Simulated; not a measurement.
Two isomers of C4H6F2: A = `C/C=C(\F)CF`, B = `CC/C(F)=C\F`.

Computed with an electronic-structure code on PBE0-D4/def2-TZVP structures; ΔE is electronic, products minus reactants. CCSD(T)/CBS adds triple-zeta CCSD(T) − MP2 to the extrapolated MP2 energy (def2 sets, frozen cores). Double bonds are as drawn, so ΔE can hold a change between cis and trans. Functionals use def2-TZVPP. B3LYP here is the variant with VWN-RPA as its local correlation; programs differ in this. One conformer a species, not always the lowest.

A:

Z-matrix (Å, degrees):
```
C
C 1 1.489
H 1 1.094 2 110.8
H 1 1.094 2 110.8 3 118.4
H 1 1.090 2 111.7 3 -120.8
C 2 1.319 1 125.3 3 120.6
H 2 1.084 1 119.1 3 -59.4
C 6 1.490 2 128.2 1 -180.0
F 6 1.348 2 122.0 1 -0.0
F 8 1.372 6 111.0 2 -0.1
H 8 1.096 6 110.0 2 120.3
H 8 1.096 6 110.0 2 -120.4
```

B:

Z-matrix (Å, degrees):
```
C
C 1 1.525
H 1 1.092 2 110.9
H 1 1.091 2 111.0 3 -120.2
H 1 1.091 2 110.5 3 120.0
C 2 1.480 1 112.8 3 62.1
H 2 1.092 1 110.8 3 -59.1
H 2 1.096 1 109.8 3 -177.2
C 6 1.323 2 128.5 1 -116.8
F 6 1.347 2 114.5 1 62.7
F 9 1.340 6 121.0 2 -0.3
H 9 1.082 6 124.6 2 179.9
```

(1) Which isomer does CCSD(T)/CBS put lower? Give the gap. (An estimate is asked.)

(2) Give E(B) − E(A) in kcal/mol with r2SCAN-D4, BLYP-D4, LDA (SPW92), CCSD(T)/def2-TZVPP, PBE-D4, HF/def2-TZVPP, B3LYP-D4. (An estimate is asked.)

(3) Does the order hold for the free energy at 298.15 K (harmonic terms from PBE0-D4)? (Best estimate.)

Largest T1 diagnostic: 0.011.

Answers

(1) The program gave: A, by 3.0 kcal/mol.

(2) The program gave: r2SCAN-D4 2.7, BLYP-D4 2.5, LDA (SPW92) 1.9, CCSD(T)/def2-TZVPP 2.8, PBE-D4 2.1, HF/def2-TZVPP 4.4, B3LYP-D4 2.9. None reverses the order clearly.

(3) The calculation gave: Yes: G(B) − G(A) = +3.0 kcal/mol, for one conformer each.

From BLYP to BHLYP (50 % exact exchange), in def2-TZVPP and without D4, E(B) − E(A) moves by +1.0 kcal/mol. At CCSD(T), def2-SVP lies −0.7 kcal/mol from the extrapolated value and def2-TZVPP −0.1 kcal/mol.

Wall times of runs on species here (12 atoms): BLYP-D4/def2-TZVPP single point (2 runs), 1.8 to 3.4 s each; PBE0-D4/def2-TZVPP single point (2 runs), 3 to 4.9 s each; B3LYP-D4/def2-TZVPP single point (2 runs), 4.8 to 8 s each; CCSD(T)/def2-SVP single point (2 runs), 8 to 17 s each; PBE0-D4/def2-TZVP relaxation (2 runs), 33 to 39 s each; CCSD(T)/def2-TZVPP single point (2 runs), 5.2 to 8.4 min each. They ran on 4 threads of Arm Neoverse V1 (where recorded). Some hosts were shared, so the times are rough. The program was a development build.
